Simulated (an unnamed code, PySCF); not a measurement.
Molecule: C3H4O, charge 0, multiplicity 1. SMILES: O=C1CC1
Geometry: optimised at B3LYP-D3(BJ)/def2-TZVP (unnamed code).


Property: enthalpy of formation at 298 K (from the atomisation energy, B3LYP-D3(BJ)/def2-TZVP harmonic zero-point and thermal terms from PySCF, and the atoms' enthalpies of formation in the G2/97 table; no spin-orbit terms, and no core term in the frozen-core levels), in kcal/mol. Valence correlation only, unless marked. Open shells are spin-unrestricted. Spin-orbit coupling is left out. Non-relativistic unless marked X2C. The coupled-cluster limit lacks core correlation, which all-electron functionals hold. Basis-set limits of correlation are two-point, X^-3; Hartree-Fock from the larger set. The bracket is a focal-point correction in the basis named.

```csv
level,program,enthalpy of formation at 298 K (kcal/mol)
PBE/def2-TZVPD,unnamed code,-25.4
B3LYP/def2-TZVPD,unnamed code,8.5
PBE0-D3(BJ)/def2-TZVP,unnamed code + dftd3,-6.0
PBE0/def2-QZVPP,unnamed code,-4.5
TPSSh-D4/def2-TZVPD,PySCF + dftd4,1.8
SCS-MP2/aug-cc-pVTZ,unnamed code,11.5
X2C-CCSD(T)/cc-pVTZ-DK,unnamed code,28.4
"RI-MP2/CBS(aug-cc-pVTZ,aug-cc-pVQZ)+[CCSD(T)-MP2]/aug-cc-pVTZ",unnamed code,6.5
"RI-MP2/CBS(cc-pVTZ,cc-pVQZ)+[CCSD(T)-MP2]/cc-pVTZ",unnamed code,6.4
"CCSD(T)/CBS(cc-pVTZ,cc-pVQZ)",unnamed code,7.3
```
